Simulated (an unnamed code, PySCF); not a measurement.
Molecule: C2H4N, net charge 0, doublet state. It need not be the lowest isomer of its formula. SMILES: C1[CH]N1
Geometry from a B3LYP-D3(BJ)/def2-TZVP (unnamed code) optimisation:
```
C
H 1 1.0833
H 1 1.0868 2 114.94
C 1 1.4618 2 120.74 3 -154.50
H 4 1.0822 1 130.72 2 143.09
N 4 1.3905 5 126.76 1 -83.72
H 6 1.0168 4 117.12 5 15.52
```
Charge 0, spin multiplicity 2.


Property: enthalpy of formation at 298 K (from the atomisation energy, B3LYP-D3(BJ)/def2-TZVP harmonic zero-point and thermal terms from PySCF, and the atoms' enthalpies of formation in the G2/97 table; no spin-orbit terms, and no core term in the frozen-core levels), in eV. Cores are frozen in the correlated levels unless marked. Open shells are spin-unrestricted. No spin-orbit coupling. No relativistic terms. The coupled-cluster limit lacks core correlation, which all-electron functionals hold. CBS marks a two-point X^-3 extrapolation of the correlation energy; Hartree-Fock from the larger set. [CCSD(T)-MP2]/basis is that difference in the basis named.

| level | program | enthalpy of formation at 298 K (eV) |
|---|---|---|
| HF/6-31G* | unnamed code | 12.09 |
| HF/cc-pVTZ | unnamed code | 11.85 |
| HF/def2-TZVPD | PySCF | 11.87 |
| TPSS/def2-TZVPD | PySCF | 3.14 |
| r2SCAN-D4/def2-TZVPD | unnamed code + dftd4 | 3.40 |
| BHLYP-D3(BJ)/def2-TZVPD | unnamed code + dftd3 | 4.43 |
| MP2/STO-3G | unnamed code | 5.94 |

### Question
Predict the RI-MP2/CBS(cc-pVTZ,cc-pVQZ)+[CCSD(T)-MP2]/cc-pVTZ result (unnamed code).

### Answer
3.69 eV, so MP2/STO-3G differs from it by 2.25 eV.
